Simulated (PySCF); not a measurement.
# CH5Al (SMILES [H][Al]([H])[CH3]) at 4 levels

We compute a comparison of 4 runs (RPA@PBE/STO-3G, BCCD(T)/STO-3G, CCSD(T)/STO-3G, FCI/STO-3G) of CH5Al. The job is set up through a Python script.

The results are computed with PySCF 2.14.0.

## (1) The structure to begin with

The species is CH5Al (7 atoms), typed as a singlet with charge 0. As SMILES, `[H][Al]([H])[CH3]`. The shape comes from GFN2-xTB, which is rough for such elements, and wasn't checked as a minimum.

Bond lengths: Al1–C4 1.985 Å, Al1–H2 1.551 Å, Al1–H3 1.551 Å, C4–H5 1.097 Å, C4–H6 1.098 Å, C4–H7 1.098 Å. Angles: Al1–C4–H5 113.2°, Al1–C4–H6 112.2°, Al1–C4–H7 112.2°, H2–Al1–C4 123.8°, H3–Al1–C4 123.7°, H5–C4–H6 106.1°, H5–C4–H7 105.9°, H6–C4–H7 106.7°, H2–Al1–H3 112.5°.

## (2) The energy at RPA@PBE/STO-3G (run 1)

File job.py:

```python
# AlH2Me
from pyscf import gto, dft
from pyscf.gw.rpa import RPA

molecule = gto.M(
    atom='''
Al     1.005788     1.749849    -0.005367
H      3.929893     1.947797     0.074587
H     -0.296838     4.375869    -0.062021
C     -0.863227    -1.501463    -0.005197
H     -1.093414    -2.312722    -1.899364
H     -2.776461    -1.304459     0.772577
H      0.094278    -2.954851     1.124765
''',
    verbose=3,
    spin=0,
    unit='bohr',
    basis='sto-3g',
    max_memory=1860,
)

myscf = dft.RKS(molecule)
myscf.xc = 'pbe'
myscf.conv_tol = 1e-10
myscf.grids.level = 5
myscf.kernel()
if not myscf.converged:
    myscf = myscf.newton().run(myscf.mo_coeff, myscf.mo_occ)

rpa = RPA(myscf, frozen=6)
rpa.kernel()
e_exx = myscf.to_hf().energy_tot(myscf.make_rdm1())
e_final = e_exx + rpa.e_corr
print('Final energy', e_final)
```

Command:

```
$ OMP_NUM_THREADS=1 python job.py
```

Log:

```text
converged SCF energy = -279.912122188543
E(RPA) = -279.260518212399  E_corr = -0.187387169181252  E_hf = -279.073131043217
Final energy -279.4973729947691
```

Wall time 3.3 s (1 thread of Arm Neoverse V1, shared host); peak memory 0.2 GiB.

## (3) A single-point energy at BCCD(T)/STO-3G (run 2)

File job.py:

```python
from pyscf import gto, cc
from pyscf.cc.bccd import bccd_kernel_

mol = gto.M(
    atom=[
    ('Al', (0.532240, 0.925980, -0.002840)),
    ('H', (2.079610, 1.030730, 0.039470)),
    ('H', (-0.157080, 2.315610, -0.032820)),
    ('C', (-0.456800, -0.794540, -0.002750)),
    ('H', (-0.578610, -1.223840, -1.005100)),
    ('H', (-1.469240, -0.690290, 0.408830)),
    ('H', (0.049890, -1.563640, 0.595200)),
],
    spin=0,
    verbose=3,
    max_memory=1860,
    basis='sto-3g',
    charge=0,
)

mf = mol.RHF()
mf.conv_tol = 1e-10
mf.kernel()
if not mf.converged:
    mf = mf.newton().run(mf.mo_coeff, mf.mo_occ)

mycc = cc.CCSD(mf, frozen=6).run()
mycc = bccd_kernel_(mycc, diis=True)
e_t = mycc.ccsd_t()
energy = mycc.e_tot + e_t
print(f'total energy: {energy:.8f} hartree')
```

Command:

```
$ OMP_NUM_THREADS=1 python job.py
```

Log:

```text
converged SCF energy = -279.320734104581
E(CCSD) = -279.4377225121742  E_corr = -0.1169884075928989
BCCD loop starts.

[... 20 lines left out ...]
CCSD converged
[... 21 lines left out ...]
CCSD converged
[... 3 lines left out ...]
******** <class 'pyscf.cc.ccsd.CCSD'> ********
CC2 = 0
CCSD nocc = 6, nmo = 13
frozen orbitals 6
max_cycle = 50
direct = 0
conv_tol = 1e-07
conv_tol_normt = 1e-05
diis_space = 6
diis_start_cycle = 0
diis_start_energy_diff = 1e+09
Init E_corr(CCSD) = -0.117529604030021
cycle = 1  E_corr(CCSD) = -0.117532525502594  dE = -2.92147257e-06  norm(t1,t2) = 7.81042e-05
cycle = 2  E_corr(CCSD) = -0.117531921038429  dE = 6.04464165e-07  norm(t1,t2) = 1.12143e-05
cycle = 3  E_corr(CCSD) = -0.117531581975992  dE = 3.39062437e-07  norm(t1,t2) = 2.97852e-06
cycle = 4  E_corr(CCSD) = -0.117531476517234  dE = 1.05458757e-07  norm(t1,t2) = 6.36637e-07
cycle = 5  E_corr(CCSD) = -0.117531462327035  dE = 1.41901993e-08  norm(t1,t2) = 1.68074e-07
CCSD converged
E(CCSD) = -279.4376664213092  E_corr = -0.1175314623270351
BCC iter:    2  E:    -279.437666421309  dE:    1.227e-07  |t1|:    7.049e-06
CCSD(T) correction = -0.000809363957332996
total energy: -279.43847579 hartree
```

It took 1.1 s on 1 thread of Arm Neoverse V1, shared host; peak memory 0.12 GiB.

## (4) The energy at CCSD(T)/STO-3G (run 3)

File calc.py:

```python
from pyscf import gto, scf, cc

system = gto.M(
    atom='''
Al     1.005788     1.749849    -0.005367
H      3.929893     1.947797     0.074587
H     -0.296838     4.375869    -0.062021
C     -0.863227    -1.501463    -0.005197
H     -1.093414    -2.312722    -1.899364
H     -2.776461    -1.304459     0.772577
H      0.094278    -2.954851     1.124765
''',
    verbose=3,
    max_memory=1860,
    unit='bohr',
    basis='sto-3g',
    charge=0,
)

calc0 = scf.RHF(system)
calc0.conv_tol = 1e-10
calc0.kernel()
if not calc0.converged:
    calc0 = calc0.newton().run(calc0.mo_coeff, calc0.mo_occ)

mycc = cc.CCSD(calc0, frozen=6)
mycc.kernel()
e_t = mycc.ccsd_t()
e_tot = mycc.e_tot + e_t
print('E = %.10f Eh' % e_tot)
```

Command:

```
$ OMP_NUM_THREADS=1 python calc.py
```

Log:

```text
converged SCF energy = -279.320734124603
E(CCSD) = -279.4377225154911  E_corr = -0.1169883908879169
CCSD(T) correction = -0.000763658756364426
E = -279.4384861742 Eh
```

Wall time 0.78 s (1 thread of Arm Neoverse V1, shared host); peak memory 0.1 GiB.

## (5) The energy at FCI/STO-3G (run 4)

File input.py:

```python
from pyscf import gto, scf, mcscf
from pyscf import fci

system = gto.Mole()
system.atom = '''
Al   0.532240   0.925980  -0.002840
H    2.079610   1.030730   0.039470
H   -0.157080   2.315610  -0.032820
C   -0.456800  -0.794540  -0.002750
H   -0.578610  -1.223840  -1.005100
H   -1.469240  -0.690290   0.408830
H    0.049890  -1.563640   0.595200
'''
system.max_memory = 1860
system.basis = 'sto-3g'
system.verbose = 4
system.build()

mf = scf.RHF(system)
mf.conv_tol = 1e-10
mf.kernel()
if not mf.converged:
    mf = mf.newton().run(mf.mo_coeff, mf.mo_occ)

cas = mcscf.CASCI(mf, mf.mo_coeff.shape[-1] - 6, (system.nelec[0] - 6, system.nelec[1] - 6))  # full CI above the frozen core
cas.fcisolver = fci.direct_spin0.FCI(system)  # even spin states alone
cas.kernel()
print('<S^2> = %.4f' % cas.fcisolver.spin_square(cas.ci, cas.ncas, cas.nelecas)[0])
etot = cas.e_tot
print('E(%s) = %.9f' % ('FCI', etot))
```

Command:

```
$ OMP_NUM_THREADS=1 python input.py
```

Log:

```text
PySCF version 2.14.0

[... 57 lines left out ...]
converged SCF energy = -279.320734104581
[... 1 line left out ...]
******** <class 'pyscf.mcscf.casci.CASCI'> ********
CAS (6e+6e, 13o), ncore = 6, nvir = 0
natorb = False
canonicalization = True
sorting_mo_energy = False
******** <class 'pyscf.fci.direct_spin0.FCISolver'> ********
max. cycles = 100
conv_tol = 1e-10
davidson only = False
linear dependence = 1e-14
level shift = 0.001
max iter space = 12
nroots = 1
pspace_size = 400
spin = None
Density matrix diagonal elements [1.98404758 1.97668774 1.97442488 1.97401662 1.96825536 1.9679774
 0.00567907 0.04153647 0.02273856 0.01808809 0.02380139 0.02161208
 0.02113478]
CASCI converged
CASCI E = -279.438851637228  E(CI) = -26.3918521709388  S^2 = 0.0000000
<S^2> = 0.0000
E(FCI) = -279.438851637
```

It took 40 s on 1 thread of Arm Neoverse V1, shared host; peak memory 0.75 GiB.

## (6) The series

| run | level | integration grid | energy (Eh) | dipole moment (D) of the reference | HOMO energy (eV) | LUMO energy (eV) | wall time |
| --- | --- | --- | --- | --- | --- | --- | --- |
| 1 | RPA@PBE/STO-3G | 5 | -279.497373 | 0.25 | -4.26 | 3.14 | 3.3 s |
| 2 | BCCD(T)/STO-3G | – | -279.438476 | – | – | – | 1.1 s |
| 3 | CCSD(T)/STO-3G | – | -279.438486 | 0.11 | -9.03 | 8.86 | 0.78 s |
| 4 | FCI/STO-3G | – | -279.438852 | 0.11 | -9.03 | 8.86 | 40 s |

## (7) Outcome

| quantity | value |
| --- | --- |
| run 4: total energy | -279.43885 Eh |
| run 4: dipole moment (Hartree–Fock density) | 0.11 D |
| run 4: HOMO energy (Hartree–Fock orbitals) | -9.03 eV |
| run 4: LUMO energy (Hartree–Fock orbitals) | 8.86 eV |
| run 4: HOMO–LUMO gap (Hartree–Fock orbitals) | 17.89 eV |
| run 4: correlation energy (6 core orbitals frozen) | -118.1 mEh |

In words: Against full CI in this basis: BCCD(T) +0.4 mEh; CCSD(T) +0.4 mEh. All runs together took 45 s, the longest 40 s.
